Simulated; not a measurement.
# Nudged elastic band run: CH8BN

Input file:

```yaml
crystal:
  periodic: [false, false, false]
  atoms:
    - { symbol: B, position_ang: [0.093121, -0.271389, 0.049706] }
    - { symbol: H, position_ang: [0.481876, 0.643511, 0.779923] }
    - { symbol: H, position_ang: [0.95438, -0.658555, -0.743845] }
    - { symbol: H, position_ang: [-0.989275, -0.032557, -0.49008] }
    - { symbol: "N", position_ang: [-0.190436, -1.539818, 1.045779] }
    - { symbol: H, position_ang: [-0.576765, -2.308476, 0.477913] }
    - { symbol: C, position_ang: [0.985256, -2.016, 1.806482] }
    - { symbol: H, position_ang: [1.770555, -2.306988, 1.08503] }
    - { symbol: H, position_ang: [1.372958, -1.174105, 2.408786] }
    - { symbol: H, position_ang: [0.738655, -2.872768, 2.465678] }
    - { symbol: H, position_ang: [-0.944025, -1.270055, 1.695329] }
basis:
  gaussian: { orbitals: def2-SVP }
hamiltonian:
  xc: pbe
neb:
  order_check: false
  images: 5
  f_tol: 0.05
  max_iterations: 60
  final_atoms:
    - { symbol: B, position_ang: [0.37167704, -0.7904285, -0.58352967] }
    - { symbol: H, position_ang: [-1.38836678, 0.22068964, 3.04681506] }
    - { symbol: H, position_ang: [1.47542945, -0.30593952, -0.76372863] }
    - { symbol: H, position_ang: [-0.57365963, -0.54922335, -1.31126929] }
    - { symbol: "N", position_ang: [0.18045017, -1.65472873, 0.49832764] }
    - { symbol: H, position_ang: [-0.74674023, -2.06589838, 0.64055943] }
    - { symbol: C, position_ang: [1.16458159, -2.08673148, 1.47578812] }
    - { symbol: H, position_ang: [1.30858177, -3.1890905, 1.45773072] }
    - { symbol: H, position_ang: [2.13701772, -1.60878336, 1.25147192] }
    - { symbol: H, position_ang: [0.8700137, -1.80252122, 2.50976239] }
    - { symbol: H, position_ang: [-1.10268481, 0.0254554, 2.35877331] }
  initial_path:
    images:
      - { positions_ang: [[0.093121, -0.271389, 0.049706], [0.481876, 0.643511, 0.779923], [0.95438, -0.658555, -0.743845], [-0.989275, -0.032557, -0.49008], [-0.190436, -1.539818, 1.045779], [-0.576765, -2.308476, 0.477913], [0.985256, -2.016, 1.806482], [1.770555, -2.306988, 1.08503], [1.372958, -1.174105, 2.408786], [0.738655, -2.872768, 2.465678], [-0.944025, -1.270055, 1.695329]] }
      - { positions_ang: [[0.01946779, -0.1997149, 0.02694747], [0.29394566, 0.42376007, 1.02668512], [0.92997261, -0.43585396, -0.71119486], [-1.05029049, -0.07292916, -0.52015367], [-0.0913451, -1.62075748, 0.8984408], [-0.50609004, -2.40331849, 0.35507947], [0.97263793, -2.02084821, 1.79901265], [1.57250936, -2.5760988, 1.34161681], [1.54663259, -1.26878993, 2.16971523], [0.62825747, -2.48402114, 2.54316949], [-0.61939778, -1.14862801, 1.65138249]] }
      - { positions_ang: [[-0.05418541, -0.12804079, 0.00418895], [0.10601531, 0.20400915, 1.27344724], [0.90556521, -0.21315292, -0.67854473], [-1.11130598, -0.11330131, -0.55022735], [0.0077458, -1.70169697, 0.7511026], [-0.43541508, -2.49816097, 0.23224595], [0.96001985, -2.02569642, 1.7915433], [1.37446373, -2.84520961, 1.59820362], [1.72030718, -1.36347487, 1.93064446], [0.51785994, -2.09527428, 2.62066098], [-0.29477055, -1.02720101, 1.60743598]] }
      - { positions_ang: [[-0.12783862, -0.05636669, -0.01856958], [-0.08191503, -0.01574178, 1.52020937], [0.88115782, 0.00954812, -0.64589459], [-1.17232147, -0.15367347, -0.58030102], [0.1068367, -1.78263645, 0.6037644], [-0.36474012, -2.59300346, 0.10941242], [0.94740178, -2.03054464, 1.78407394], [1.17641809, -3.11432041, 1.85479043], [1.89398177, -1.4581598, 1.69157369], [0.4074624, -1.70652741, 2.69815247], [0.02985667, -0.90577402, 1.56348948]] }
      - { positions_ang: [[0.0386666, -0.30105396, -0.20688961], [-0.51739894, 0.0630687, 2.02907793], [1.07924836, -0.09561443, -0.68517261], [-0.97276753, -0.28552343, -0.82395711], [0.13137452, -1.74000054, 0.56861881], [-0.49207349, -2.41730177, 0.28646142], [1.01979505, -2.04927358, 1.681312], [1.22047265, -3.13924377, 1.72243719], [1.97499376, -1.50836766, 1.5448731], [0.56164617, -1.73852535, 2.63535578], [-0.34765715, -0.59536421, 1.82858409]] }
      - { positions_ang: [[0.20517182, -0.54574123, -0.39520964], [-0.95288286, 0.14187917, 2.5379465], [1.27733891, -0.20077698, -0.72445062], [-0.77321358, -0.41737339, -1.0676132], [0.15591235, -1.69736464, 0.53347323], [-0.61940686, -2.24160007, 0.46351043], [1.09218832, -2.06800253, 1.57855006], [1.26452721, -3.16416713, 1.59008396], [2.05600574, -1.55857551, 1.39817251], [0.71582994, -1.77052329, 2.57255908], [-0.72517098, -0.2849544, 2.0936787]] }
      - { positions_ang: [[0.37167704, -0.7904285, -0.58352967], [-1.38836678, 0.22068964, 3.04681506], [1.47542945, -0.30593952, -0.76372863], [-0.57365963, -0.54922335, -1.31126929], [0.18045017, -1.65472873, 0.49832764], [-0.74674023, -2.06589838, 0.64055943], [1.16458159, -2.08673148, 1.47578812], [1.30858177, -3.1890905, 1.45773072], [2.13701772, -1.60878336, 1.25147192], [0.8700137, -1.80252122, 2.50976239], [-1.10268481, 0.0254554, 2.35877331]] }
```

Launched with:

```bash
$ dft run input.yaml --threads 2 --pin off --max-ram 3072MiB --backend cpu --events-out ev --progress --plain --runs-dir out
```

Output, in part (warnings, iteration lines, the closing report on the highest movable image, with atoms numbered from 0):

```
NEB end point (image 0): max|allowed force component| = 7.991e-3 eV/Å (the criterion of neb.relax_end_points is 1.000e-2)
NEB end point (image 6): max|allowed force component| = 2.846e-2 eV/Å (the criterion of neb.relax_end_points is 1.000e-2)
NEB iter   1: max|band force component| = 8.087e0 eV/Å  barrier→ = 4.9101 eV  barrier← = 4.7913 eV  Δτ_max = 0.1974 Å  (183 SCF iters)
NEB iter   2: max|band force component| = 3.685e0 eV/Å  barrier→ = 3.3396 eV  barrier← = 3.2208 eV  Δτ_max = 0.2000 Å  (153 SCF iters)
NEB iter   3: max|band force component| = 1.396e0 eV/Å  barrier→ = 2.3362 eV  barrier← = 2.2174 eV  Δτ_max = 0.1977 Å  (147 SCF iters)
NEB iter   4: max|band force component| = 1.526e0 eV/Å  barrier→ = 1.9700 eV  barrier← = 1.8512 eV  Δτ_max = 0.0998 Å  (144 SCF iters)
NEB iter   5: max|band force component| = 6.788e-1 eV/Å  barrier→ = 1.8264 eV  barrier← = 1.7076 eV  Δτ_max = 0.1956 Å  (138 SCF iters)
NEB iter   6: max|band force component| = 4.746e-1 eV/Å  barrier→ = 1.8300 eV  barrier← = 1.7111 eV  CI = image 3  Δτ_max = 0.1974 Å  (140 SCF iters)
NEB iter   7: max|band force component| = 4.058e-1 eV/Å  barrier→ = 1.6971 eV  barrier← = 1.5783 eV  CI = image 3  Δτ_max = 0.1990 Å  (139 SCF iters)
NEB iter   8: max|band force component| = 3.974e-1 eV/Å  barrier→ = 1.6091 eV  barrier← = 1.4903 eV  CI = image 3  Δτ_max = 0.1612 Å  (134 SCF iters)
NEB iter   9: max|band force component| = 1.971e-1 eV/Å  barrier→ = 1.5776 eV  barrier← = 1.4587 eV  CI = image 3  Δτ_max = 0.1996 Å  (139 SCF iters)
NEB iter  10: max|band force component| = 4.767e-1 eV/Å  barrier→ = 1.5639 eV  barrier← = 1.4451 eV  CI = image 3  Δτ_max = 0.0994 Å  (138 SCF iters)
NEB iter  11: max|band force component| = 8.802e-2 eV/Å  barrier→ = 1.5594 eV  barrier← = 1.4405 eV  CI = image 3  Δτ_max = 0.0639 Å  (143 SCF iters)
NEB iter  12: max|band force component| = 1.201e-1 eV/Å  barrier→ = 1.5519 eV  barrier← = 1.4331 eV  CI = image 3  Δτ_max = 0.0321 Å  (141 SCF iters)
NEB iter  13: max|band force component| = 1.265e-1 eV/Å  barrier→ = 1.5475 eV  barrier← = 1.4287 eV  CI = image 3  Δτ_max = 0.0321 Å  (135 SCF iters)
NEB iter  14: max|band force component| = 1.143e-1 eV/Å  barrier→ = 1.5432 eV  barrier← = 1.4244 eV  CI = image 3  Δτ_max = 0.0641 Å  (127 SCF iters)
NEB iter  15: max|band force component| = 8.671e-2 eV/Å  barrier→ = 1.5350 eV  barrier← = 1.4161 eV  CI = image 3  Δτ_max = 0.0641 Å  (132 SCF iters)
NEB iter  16: max|band force component| = 3.081e-1 eV/Å  barrier→ = 1.5277 eV  barrier← = 1.4089 eV  CI = image 3  Δτ_max = 0.0321 Å  (131 SCF iters)
NEB iter  17: max|band force component| = 1.147e-1 eV/Å  barrier→ = 1.5247 eV  barrier← = 1.4059 eV  CI = image 3  Δτ_max = 0.0321 Å  (133 SCF iters)
NEB iter  18: max|band force component| = 1.364e-1 eV/Å  barrier→ = 1.5221 eV  barrier← = 1.4033 eV  CI = image 3  Δτ_max = 0.0160 Å  (133 SCF iters)
NEB iter  19: max|band force component| = 6.454e-2 eV/Å  barrier→ = 1.5210 eV  barrier← = 1.4022 eV  CI = image 3  Δτ_max = 0.0321 Å  (127 SCF iters)
NEB iter  20: max|band force component| = 5.418e-2 eV/Å  barrier→ = 1.5190 eV  barrier← = 1.4002 eV  CI = image 3  Δτ_max = 0.0641 Å  (125 SCF iters)
NEB iter  21: max|band force component| = 3.367e-2 eV/Å  barrier→ = 1.5169 eV  barrier← = 1.3981 eV  CI = image 3  Δτ_max = 0.0000 Å  (263 SCF iters)
Total energy: -3324.83556346 eV, -122.1854533028 hartree
Atom 0 at    -0.027062    -0.335039     0.202846 Å, force     0.013709     0.002964    -0.013135 eV/Å
Atom 1 at    -0.951444     0.303758     1.046407 Å, force    -0.010674    -0.002193     0.009917 eV/Å
Atom 2 at     0.962283     0.357911     0.376966 Å, force    -0.000496     0.000126     0.000887 eV/Å
Atom 3 at    -0.603683    -0.286861    -0.870261 Å, force    -0.000792    -0.000753     0.000275 eV/Å
Atom 4 at     0.006054    -1.750096     0.870159 Å, force     0.010001    -0.009266     0.002539 eV/Å
Atom 5 at    -0.396524    -2.496034     0.299648 Å, force    -0.000329     0.000740    -0.000865 eV/Å
Atom 6 at     1.149624    -2.160436     1.666312 Å, force    -0.027764     0.017824    -0.019198 eV/Å
Atom 7 at     0.961620    -3.133207     2.166677 Å, force     0.005556    -0.003821     0.007948 eV/Å
Atom 8 at     2.090454    -2.249434     1.071447 Å, force     0.004701    -0.006252     0.008115 eV/Å
Atom 9 at     1.343822    -1.413124     2.463530 Å, force     0.008937    -0.003991    -0.000767 eV/Å
Atom 10 at    -0.838843    -0.644639     1.286969 Å, force    -0.002848     0.004621     0.004284 eV/Å
Dipole moment:    -0.067670    -0.355743     0.219830 e Å
```

The forces met the threshold. The profile has 2 maxima (images 1, 3) with wells between them (image 2): this band takes more than one step, which may be the mechanism or a detour left from its start path. Neighbouring images differ by up to 1.5 eV, so the band resolves the path poorly. A vibrational analysis at the climbing image gives one clearly imaginary mode, 1134i cm⁻¹: a first-order saddle point. The orbitals stay closed-shell, which can raise the energy where a bond breaks towards radicals; this wasn't checked here.

Final band (atoms are numbered from 1 in the order of the input):

| image | path coordinate (Å) | energy (eV) | B1–H2 (Å) | N5–H11 (Å) | H2–H11 (Å) |
| --- | --- | --- | --- | --- | --- |
| 0 | 0.00 | 0.00 | 1.23 | 1.03 | 2.56 |
| 1 | 1.73 | 0.12 | 1.23 | 1.03 | 2.57 |
| 2 | 3.45 | 0.01 | 1.23 | 1.03 | 2.46 |
| 3 | 5.18 | 1.52 | 1.41 | 1.45 | 0.98 |
| 4 | 6.52 | 0.31 | 2.67 | 2.49 | 0.77 |
| 5 | 7.86 | 0.15 | 3.47 | 2.78 | 0.77 |
| 6 | 9.19 | 0.12 | 4.16 | 2.82 | 0.77 |

Time of the run: 2.1 min on 2 threads of Arm Neoverse V1, on a shared host, peak memory 0.11 GiB.
